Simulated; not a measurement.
**Molecular dynamics of CH₉AlSi**

input.yaml

```yaml
crystal:
  periodic: [false, false, false]
  atoms:
    - { symbol: Al, position_ang: [-0.927207, -0.250026, -0.870492] }
    - { symbol: C, position_ang: [0.967761, 0.732273, -1.178816] }
    - { symbol: H, position_ang: [-0.8821, -1.694408, -1.489763] }
    - { symbol: H, position_ang: [-2.09687, 0.800306, -0.905726] }
    - { symbol: H, position_ang: [0.362448, 0.159612, 0.07864] }
    - { symbol: Si, position_ang: [-0.289202, -0.533015, 1.739367] }
    - { symbol: H, position_ang: [0.710784, 0.919174, -2.228229] }
    - { symbol: H, position_ang: [1.868781, 0.118785, -1.167255] }
    - { symbol: H, position_ang: [1.171254, 1.701484, -0.723117] }
    - { symbol: H, position_ang: [0.893756, -1.358626, 2.093256] }
    - { symbol: H, position_ang: [-1.511348, -1.302263, 2.095249] }
    - { symbol: H, position_ang: [-0.268156, 0.706705, 2.556886] }
magnetization:
  spin_polarized: true
basis:
  gaussian: { orbitals: def2-SVP }
hamiltonian:
  xc: hf
md:
  timestep: 0.5
  n_steps: 200
  ensemble: nve
  temperature: 300.0
  initial_velocities: maxwell_boltzmann
  seed: 9377
```

Run as:

```bash
$ dft run input.yaml --threads 2 --pin off --max-ram 3072MiB --backend cpu --events-out ev --progress --plain --runs-dir out
```

It starts at the highest image of a converged band. Of that band: Neighbouring images differ by up to 2.1 eV, so the band resolves the path poorly. A vibrational analysis at the climbing image gives one clearly imaginary mode, 1776i cm⁻¹: a first-order saddle point.

Output, in part (one step line in 7, the closing report, with atoms numbered from 0):

```
md step     0: t =     0.00 fs  T =   300.0 K  F+E_penalty+E_count = -15609.66989399 eV  E_kin = 0.387780 eV  conserved = -15609.28211399 eV  (36 SCF iters)
md step     7: t =     3.50 fs  T =   131.9 K  F+E_penalty+E_count = -15609.45064193 eV  E_kin = 0.170436 eV  conserved = -15609.28020562 eV  (30 SCF iters)
md step    14: t =     7.00 fs  T =   216.2 K  F+E_penalty+E_count = -15609.56014538 eV  E_kin = 0.279396 eV  conserved = -15609.28074933 eV  (34 SCF iters)
md step    21: t =    10.50 fs  T =   573.3 K  F+E_penalty+E_count = -15610.02252454 eV  E_kin = 0.741029 eV  conserved = -15609.28149564 eV  (33 SCF iters)
md step    28: t =    14.00 fs  T =   605.1 K  F+E_penalty+E_count = -15610.05794848 eV  E_kin = 0.782189 eV  conserved = -15609.27575921 eV  (31 SCF iters)
md step    35: t =    17.50 fs  T =   975.7 K  F+E_penalty+E_count = -15610.54208208 eV  E_kin = 1.261137 eV  conserved = -15609.28094524 eV  (33 SCF iters)
md step    42: t =    21.00 fs  T =  1285.2 K  F+E_penalty+E_count = -15610.94331762 eV  E_kin = 1.661186 eV  conserved = -15609.28213120 eV  (32 SCF iters)
md step    49: t =    24.50 fs  T =  1325.9 K  F+E_penalty+E_count = -15610.99088978 eV  E_kin = 1.713877 eV  conserved = -15609.27701296 eV  (31 SCF iters)
md step    56: t =    28.00 fs  T =  1536.1 K  F+E_penalty+E_count = -15611.26791467 eV  E_kin = 1.985518 eV  conserved = -15609.28239678 eV  (32 SCF iters)
md step    63: t =    31.50 fs  T =  1609.1 K  F+E_penalty+E_count = -15611.36208472 eV  E_kin = 2.079882 eV  conserved = -15609.28220244 eV  (32 SCF iters)
md step    70: t =    35.00 fs  T =  1463.3 K  F+E_penalty+E_count = -15611.16886240 eV  E_kin = 1.891406 eV  conserved = -15609.27745626 eV  (33 SCF iters)
md step    77: t =    38.50 fs  T =  1525.5 K  F+E_penalty+E_count = -15611.25381080 eV  E_kin = 1.971813 eV  conserved = -15609.28199801 eV  (33 SCF iters)
md step    84: t =    42.00 fs  T =  1493.3 K  F+E_penalty+E_count = -15611.21170956 eV  E_kin = 1.930194 eV  conserved = -15609.28151575 eV  (33 SCF iters)
md step    91: t =    45.50 fs  T =  1396.2 K  F+E_penalty+E_count = -15611.08290120 eV  E_kin = 1.804759 eV  conserved = -15609.27814264 eV  (32 SCF iters)
md step    98: t =    49.00 fs  T =  1606.2 K  F+E_penalty+E_count = -15611.35911742 eV  E_kin = 2.076166 eV  conserved = -15609.28295127 eV  (33 SCF iters)
md step   105: t =    52.50 fs  T =  1521.9 K  F+E_penalty+E_count = -15611.24887901 eV  E_kin = 1.967227 eV  conserved = -15609.28165210 eV  (25 SCF iters)
md step   112: t =    56.00 fs  T =  1459.4 K  F+E_penalty+E_count = -15611.16529849 eV  E_kin = 1.886397 eV  conserved = -15609.27890185 eV  (25 SCF iters)
md step   119: t =    59.50 fs  T =  1678.5 K  F+E_penalty+E_count = -15611.45214332 eV  E_kin = 2.169584 eV  conserved = -15609.28255957 eV  (24 SCF iters)
md step   126: t =    63.00 fs  T =  1634.7 K  F+E_penalty+E_count = -15611.39373288 eV  E_kin = 2.112959 eV  conserved = -15609.28077370 eV  (23 SCF iters)
md step   133: t =    66.50 fs  T =  1821.2 K  F+E_penalty+E_count = -15611.63497383 eV  E_kin = 2.354042 eV  conserved = -15609.28093190 eV  (22 SCF iters)
md step   140: t =    70.00 fs  T =  1756.6 K  F+E_penalty+E_count = -15611.55218613 eV  E_kin = 2.270580 eV  conserved = -15609.28160592 eV  (23 SCF iters)
md step   147: t =    73.50 fs  T =  1625.1 K  F+E_penalty+E_count = -15611.38222240 eV  E_kin = 2.100576 eV  conserved = -15609.28164603 eV  (24 SCF iters)
md step   154: t =    77.00 fs  T =  1633.0 K  F+E_penalty+E_count = -15611.39221330 eV  E_kin = 2.110838 eV  conserved = -15609.28137557 eV  (25 SCF iters)
md step   161: t =    80.50 fs  T =  1608.1 K  F+E_penalty+E_count = -15611.36026879 eV  E_kin = 2.078694 eV  conserved = -15609.28157439 eV  (33 SCF iters)
md step   168: t =    84.00 fs  T =  1530.6 K  F+E_penalty+E_count = -15611.25978480 eV  E_kin = 1.978471 eV  conserved = -15609.28131330 eV  (34 SCF iters)
md step   175: t =    87.50 fs  T =  1620.4 K  F+E_penalty+E_count = -15611.37692204 eV  E_kin = 2.094591 eV  conserved = -15609.28233092 eV  (32 SCF iters)
md step   182: t =    91.00 fs  T =  1491.4 K  F+E_penalty+E_count = -15611.20861660 eV  E_kin = 1.927757 eV  conserved = -15609.28085962 eV  (31 SCF iters)
md step   189: t =    94.50 fs  T =  1415.3 K  F+E_penalty+E_count = -15611.11064707 eV  E_kin = 1.829433 eV  conserved = -15609.28121435 eV  (32 SCF iters)
md step   196: t =    98.00 fs  T =  1682.4 K  F+E_penalty+E_count = -15611.45855258 eV  E_kin = 2.174656 eV  conserved = -15609.28389697 eV  (33 SCF iters)
md step   200: t =   100.00 fs  T =  1652.0 K  F+E_penalty+E_count = -15611.41720862 eV  E_kin = 2.135412 eV  conserved = -15609.28179613 eV  (34 SCF iters)
Total energy: -15611.41720862 eV, -573.7090006181 hartree
Atom 0 at    -1.729996    -0.728225    -0.474311 Å, force     0.169661    -0.501608     1.572635 eV/Å
Atom 1 at     3.107775     1.937510    -2.270457 Å, force     0.977044    -2.410273    -1.102937 eV/Å
Atom 2 at    -1.566848    -2.143800    -1.155504 Å, force     0.126080     0.137956    -0.303966 eV/Å
Atom 3 at    -2.868115     0.263628    -0.915596 Å, force     0.176143     0.210267    -0.145849 eV/Å
Atom 4 at     3.614028     1.303663    -3.017283 Å, force     0.602304     0.199227     0.757784 eV/Å
Atom 5 at    -0.657764    -0.716730     1.965869 Å, force    -0.678456     1.631001     0.131603 eV/Å
Atom 6 at     3.712882     2.553139    -1.683817 Å, force     1.352422     1.056600     0.655132 eV/Å
Atom 7 at     2.552969     1.301095    -1.643211 Å, force    -0.846244    -0.936117     0.986854 eV/Å
Atom 8 at     2.464257     2.453949    -2.872457 Å, force    -2.086186     2.089383    -1.295915 eV/Å
Atom 9 at     0.723231    -0.229451     2.243599 Å, force     0.088884    -0.024261    -0.504634 eV/Å
Atom 10 at    -0.669868    -2.078243     2.479553 Å, force    -0.183909    -0.657609     0.132424 eV/Å
Atom 11 at    -1.456236     0.184425     2.966723 Å, force     0.302258    -0.794566    -0.883131 eV/Å
Dipole moment:     0.031217     0.101942    -0.368659 e Å
```

The run went to its last step. The conserved energy stayed within 0.67 meV per atom of its start (net change 0.027 meV per atom), so the integration is sound. The system heated up, since it started high on the potential surface and ran downhill. A run of 0.1 ps of so small a system gives no equilibrium averages. The orbitals stay closed-shell, which can raise the energy where a bond breaks towards radicals; this wasn't checked here.

The step under study would form Al1–Si6, C2–H5 and break Al1–C2, H5–Si6. These pairs go: Al1–Si6 2.70 → 2.67 Å, C2–H5 1.51 → 1.10 Å, Al1–C2 2.16 → 5.81 Å, H5–Si6 1.91 → 6.87 Å. In the last frame they stand as after the step (other bonds may differ from the relaxed reactants and products). Also parted: Al1–H5 1.65 → 6.26 Å. It ends as AlH5Si + CH4. Pairs count as bonded within 1.25 times the sum of covalent radii (0.12 Å more for H–H).

Last frame:

```xyz
12
Properties=species:S:1:pos:R:3
Al -1.730 -0.728 -0.474
C 3.108 1.938 -2.271
H -1.567 -2.144 -1.155
H -2.868 0.264 -0.916
H 3.614 1.304 -3.017
Si -0.658 -0.717 1.966
H 3.713 2.553 -1.684
H 2.553 1.301 -1.643
H 2.464 2.454 -2.873
H 0.723 -0.230 2.244
H -0.670 -2.078 2.480
H -1.456 0.184 2.967
```

The run took 2.6 min on 2 threads of Arm Neoverse V2, on a shared host, peak memory 0.2 GiB.
